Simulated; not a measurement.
Born–Oppenheimer molecular dynamics of CH4BCl (7 atoms, charge 0, multiplicity 1). It starts at the highest image of a converged band. Of that band: Neighbouring images differ by up to 2.1 eV, so the band resolves the path poorly. A vibrational analysis at the climbing image gives one clearly imaginary mode, 1201i cm⁻¹: a first-order saddle point.

The calculation used an electronic-structure code, RKS PBE-D4/def2-SVP.

```
ensemble                      : NVE (velocity Verlet)
time step                     : 0.5 fs
steps asked                   : 200
starting velocities drawn for : 300 K
seed                          : 8743
```

First frame:

```xyz
7
Properties=species:S:1:pos:R:3
B -0.345 0.103 0.542
H 0.741 0.309 1.141
C 1.727 0.015 0.066
H 1.765 -1.040 -0.263
H 1.735 0.728 -0.779
H 2.532 0.239 0.795
Cl -0.983 -0.354 -1.002
```

Task: How far do the bonds stretch over the last three quarters of this one trajectory? (Pairs bonded in most of those frames.)

Result: 
| bond | mean (Å) | spread (Å) | shortest | longest |
| --- | --- | --- | --- | --- |
| B1–Cl7 | 1.770 | 0.070 | 1.67 | 1.86 |
| H2–C3 | 1.120 | 0.067 | 1.01 | 1.22 |
| C3–H4 | 1.108 | 0.022 | 1.07 | 1.15 |
| C3–H5 | 1.108 | 0.032 | 1.05 | 1.16 |
| C3–H6 | 1.110 | 0.037 | 1.05 | 1.18 |

Mean temperature of the second half: 1704 K. The conserved energy stayed within 0.35 meV per atom of its start (net change 0.073 meV per atom), so the integration is sound. The system heated up, since it started high on the potential surface and ran downhill. A run of 0.1 ps of so small a system gives no equilibrium averages. The orbitals stay closed-shell, which can raise the energy where a bond breaks towards radicals; this wasn't checked here.

Run time: 86 s on 1 thread of AMD EPYC 9R45 96-Core Processor (Zen 5) (shared host), peak memory 0.13 GiB.
